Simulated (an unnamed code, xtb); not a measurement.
**Two isomers of C3H4F2S**

We compare X, `CC(=S)C(F)F`, a singlet, with Y, `F[C@@H]1C[C@H](F)S1`, a singlet. Both are isolated molecules in the gas phase, relaxed with PBE0-D3(BJ)/def2-SVP; the shapes shown needn't be the lowest conformers.

X (Å):

| atom | x (Å) | y (Å) | z (Å) |
| --- | --- | --- | --- |
| C | 0.0938 | 2.2851 | -0.0834 |
| C | 1.5795 | 2.2874 | -0.1673 |
| C | 2.2874 | 2.4527 | 1.1648 |
| F | 1.9002 | 3.6164 | 1.7332 |
| F | 1.9152 | 1.4522 | 1.9941 |
| S | 2.4511 | 2.1332 | -1.5221 |
| H | -0.2328 | 1.4734 | 0.5877 |
| H | -0.3618 | 2.1637 | -1.0724 |
| H | -0.2473 | 3.2263 | 0.3792 |
| H | 3.3830 | 2.4467 | 1.0522 |

Y (Å):

```xyz
10

C    -0.0688    0.8596    0.8566
C     1.2774    0.9440    0.1449
C     2.0370    1.6429    1.2676
F    -0.5926   -0.3919    0.8999
F     3.1807    1.0116    1.6364
S     0.6388    1.4585    2.4360
H    -0.8509    1.5364    0.4791
H     1.2814    1.4465   -0.8335
H     1.6779   -0.0735    0.0321
H     2.2817    2.7017    1.0905
```

Task: Which of the two would you expect CCSD(T)/def2-SVP + ΔMP2/def2-TZVPP electronic energies to favour?

Result: Structure X; the calculation gives E(Y) − E(X) = +5.4 kcal/mol.

The same difference at several levels:

```tsv
level	geometry	E(Y) − E(X) (kcal/mol)	departure from the last row (kcal/mol)	job, with rough time for the two
GFN2-xTB	GFN2-xTB	−4.1	−9.5	optimisation
HF/STO-3G	GFN2-xTB	−28.0	−33.4	single point, 1.4 s
r2SCAN-D4/def2-SVP	GFN2-xTB	+7.4	+2.1	single point, 6.6 s
PBE0-D3(BJ)/def2-SVP	PBE0-D3(BJ)/def2-SVP	+4.5	−0.8	optimisation, 49 s
HF/def2-SVP	PBE0-D3(BJ)/def2-SVP	+11.5	+6.2	part of the CCSD(T) run
MP2/def2-SVP	PBE0-D3(BJ)/def2-SVP	+11.8	+6.4	part of the CCSD(T) run
CCSD(T)/def2-SVP	PBE0-D3(BJ)/def2-SVP	+12.0	+6.6	single point
CCSD(T)/def2-SVP + ΔMP2/def2-TZVPP	PBE0-D3(BJ)/def2-SVP	+5.4		single point, 42 s
```

As drawn, Y has 2 C–S in place of 1 C=S. Structure X has no ring, Y a 4-membered ring.

GFN2-xTB, HF/STO-3G put the two in the other order. The largest departure from CCSD(T)/def2-SVP + ΔMP2/def2-TZVPP is that of HF/STO-3G, 33.4 kcal/mol. The last row adds to CCSD(T) the change of the MP2 difference between the two basis sets, here −6.6 kcal/mol, a large step that makes the value less sure.

With harmonic frequencies from PBE0-D3(BJ)/def2-SVP (ideal gas, rigid rotor, one conformer each, 298.15 K, 1 atm): on the last row, ΔE + ΔZPE = +6.3 kcal/mol. A mode under 50 cm⁻¹ makes harmonic enthalpies and free energies unreliable, so none is given.

The correlated steps freeze 10 core orbitals. Run with the unnamed code, xtb 6.7.1; the last row on 2 threads of Intel(R) Xeon(R) Processor on a shared host.
